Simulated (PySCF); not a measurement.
Match the calculated data to a structure.

All candidates are C3H6S.

- Dipole: 2.94 D [PBE0/pcSseg-1]
- 13C NMR: chemical shifts (computed TMS as zero) by class: 272.8 (1 C), 43.7 (2 C) ppm [GIAO PBE0/pcSseg-1]
- NMR, other nuclei: isotropic shieldings of nuclei other than C and H, by class: -519 (1 S) ppm [GIAO PBE0/pcSseg-1]
- 1H NMR: chemical shifts (computed TMS as zero) by class: 3.02 (6 H) ppm [GIAO PBE0/pcSseg-1]
- Rotational structure: rotational constants A, B, C: 8.754, 5.035, 3.328 GHz [GFN2-xTB]

Electronic properties: PySCF, gas phase, density fitting. Levels stand in brackets. Geometry: GFN2-xTB; no solvent, vibrations or thermal averaging. NMR values are class means; diastereotopic atoms form classes of their own.

Question: Which candidate is it?
A. `C[C@H]1CS1` (propylene sulfide)
B. `C1CSC1` (thietane)
C. `CC(C)=S` (thioacetone)
D. `C=CSC` ((methylthio)ethene)

Answer: C. It is `CC(C)=S`. Numbering: `[CH3:1][C:2]([CH3:3])=[S:4]`. Its formula, C3H6S, gives 1 degree of unsaturation: 0 rings and 1 π bond in the structure found. 3 carbons fall into 2 classes; from least to most shielded: thiocarbonyl carbon [C2] (272.8 ppm), methyl carbon [C1/C3] (43.7 ppm, 2 C). All hydrogens form one class (3.02 ppm): methyl hydrogen. The other shieldings belong to: -519 ppm, thiocarbonyl sulfur [S4]. The optimised geometry has point group C2v and is an asymmetric top.

The others, at the same levels:
- `C=CSC` fails: it has 3 carbon classes against 2; its computed 13C shifts are 143.8 (1 C), 109.2 (1 C), 17.1 (1 C) ppm, 1H shifts are 6.53 (1 H), 5.37 (1 H), 4.80 (1 H), 2.17 (3 H) ppm and rotational constant A is 10.626 GHz (against 8.754 GHz).
- `C[C@H]1CS1` fails: it has 3 carbon classes against 2; its computed 13C shifts are 32.3 (1 C), 28.4 (1 C), 24.9 (1 C) ppm, 1H shifts are 2.75 (1 H), 2.38 (1 H), 1.92 (1 H), 1.48 (3 H) ppm and rotational constant A is 11.768 GHz (against 8.754 GHz).
- `C1CSC1` fails: its computed 13C shifts are 29.7 (2 C), 26.3 (1 C) ppm, 1H shifts are 3.32 (4 H), 2.78 (2 H) ppm and rotational constant A is 10.347 GHz (against 8.754 GHz).

Each candidate is one conformer, not necessarily the lowest. The conformers computed, where there is a choice (atom-mapped SMILES and torsion angles):
- `[CH2:1]=[CH:2][S:3][CH3:4]`: C1–C2–S3–C4 -1°

Run times: 6 timed runs behind this (inputs of 10 atoms) took 4.9 to 9.6 s of wall time each (median 7.2 s), on one thread of Arm Neoverse V1 (where recorded). Some hosts were shared with other jobs.
